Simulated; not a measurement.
**Which isomer of BH6NSi gives these data?**

These gas-phase data were calculated for one isomer of BH6NSi at r2SCAN-D4/def2-SVP (harmonic, unscaled wavenumbers; equilibrium rotational constants with average atomic masses):

```
rotational constants            : 17.19, 8.56, 6.715 GHz
all wavenumbers above 1500 cm⁻¹ : 3628, 3526, 2642, 2538, 2213, 2199, 1544
```

Candidates:

(1) `BN[SiH3]`, a singlet
(2) `NB[SiH3]`, a singlet
(3) `[BH2-]1[NH2+][SiH2]1`, a singlet

Problem. Assign the data to one candidate and say why.

Solution. Candidate (3). 2 modes lie between 3250 and 3800 cm⁻¹, one for each N–H bond, while (1) has 1. 2 modes lie between 2350 and 2900 cm⁻¹, one for each B–H bond, while (2) has 1.

The same quantities for all candidates:

```tsv
	rotational constants (GHz)	wavenumbers above 1500 cm⁻¹	E above the lowest, r2SCAN-D4/def2-SVP (kcal/mol)
(1)	34.08, 5.45, 4.969	3563, 2643, 2550, 2270, 2223, 2218	0.0
(2)	31.91, 4.44, 4.081	3668, 3568, 2577, 2195, 2194, 2175, 1606	9.0
(3)	17.19, 8.56, 6.715	3628, 3526, 2642, 2538, 2213, 2199, 1544	27.6
```

Harmonic stretches to hydrogen usually lie a few per cent above observed fundamentals. Each candidate is one conformer. Programs: an electronic-structure code.

Cost: 6 timed runs behind this (inputs of 9 atoms) needed 42 s to 3.3 min of wall time each (median 2.1 min), on one thread of Intel Xeon at 2.5 GHz (Skylake/Cascade Lake). Launch command: `dft run input.yaml --threads 1 --pin off --max-ram 2610MiB --events-out events.jsonl --progress --plain --runs-dir runs`. The hosts were shared, and the program was a development build.
